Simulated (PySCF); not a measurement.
An unknown is described by computed data only.

Elements present: C, H and N. Monoisotopic mass: 73.0891 u.

| Quantity | Value |
| --- | --- |
| Rotational structure | rotational constants A, B, C: 4.647, 4.618, 4.533 GHz [PBE0-D3(BJ)/def2-TZVP] |
| 13C NMR | chemical shifts (computed TMS as zero) by class: 50.9 (1 C), 34.7 (3 C) ppm [GIAO B97-2/pcSseg-2] |
| Dipole | 1.20 D [B97-2/pcSseg-2] |
| 1H NMR | chemical shifts (computed TMS as zero) by class: 1.07 (9 H), 0.50 (2 H) ppm [GIAO B97-2/pcSseg-2] |
| NMR, other nuclei | isotropic shieldings of nuclei other than C and H, by class: 190 (1 N) ppm [GIAO B97-2/pcSseg-2] |

Gas-phase values; electronic properties from PySCF, density fitting. Levels stand in brackets. Isolated species at its PBE0-D3(BJ)/def2-TZVP geometry, gas phase. NMR values are class means; diastereotopic atoms form classes of their own.

**Question.** Which formula fits the mass and the elements?

**Answer.** C4H11N (calculated 73.0891). No other formula that holds each of these elements comes within 0.0003 u with a fitting electron parity and a possible valence count.

**Question.** Propose a structure and show how it fits.

**Answer.** Numbering: `[CH3:1][C:2]([CH3:3])([CH3:4])[NH2:5]`. Its formula, C4H11N, gives 0 degrees of unsaturation, so no ring and no π bond. 4 carbons fall into 2 classes; from least to most shielded: sp3 carbon bound to nitrogen [C2] (50.9 ppm), methyl carbon [C1/C3/C4] (34.7 ppm, 3 C, up to 5.5 ppm apart in this geometry). Hydrogen classes from least to most shielded: 9 H on 3 methyl carbons, C1/C3/C4 (1.07 ppm), 2 H on a primary amine nitrogen, N5 (0.50 ppm). The other shieldings belong to: 190 ppm, primary amine nitrogen [N5]. The optimised geometry has point group Cs and is an asymmetric top. Structure: `CC(C)(C)N`. Computed isomers that give other values at the same levels: `CC[C@@H](C)N` (rotational constant A: 6.309 GHz; this holds for the one conformer computed); `CCN(C)C` (13C chemical shifts (computed TMS as zero) by class: 57.4 (1 C), 47.3 (2 C), 16.4 (1 C) ppm); `CCCNC` (13C chemical shifts (computed TMS as zero) by class: 60.8 (1 C), 40.6 (1 C), 29.5 (1 C), 14.8 (1 C) ppm). The assignments are read from this structure; whether some other isomer fits the data as well wasn't checked.

The values belong to the conformer `[CH3:1][C:2]([CH3:3])([CH3:4])[NH2:5]`: H–N5–C2–C1 -58°, H–N5–C2–C1 59°.

Wall time of the runs with 16 atoms in the input: B97-2/pcSseg-2 NMR shielding (3 runs), 44 to 51 s each; PBE0-D3(BJ)/def2-TZVP geometry optimisation (2 runs), 2.2 to 3 min each. They ran on one thread of Arm Neoverse V1 or Intel Xeon 6975P-C. The times give a sense of scale, and aren't a controlled comparison. The hosts were shared with other jobs.
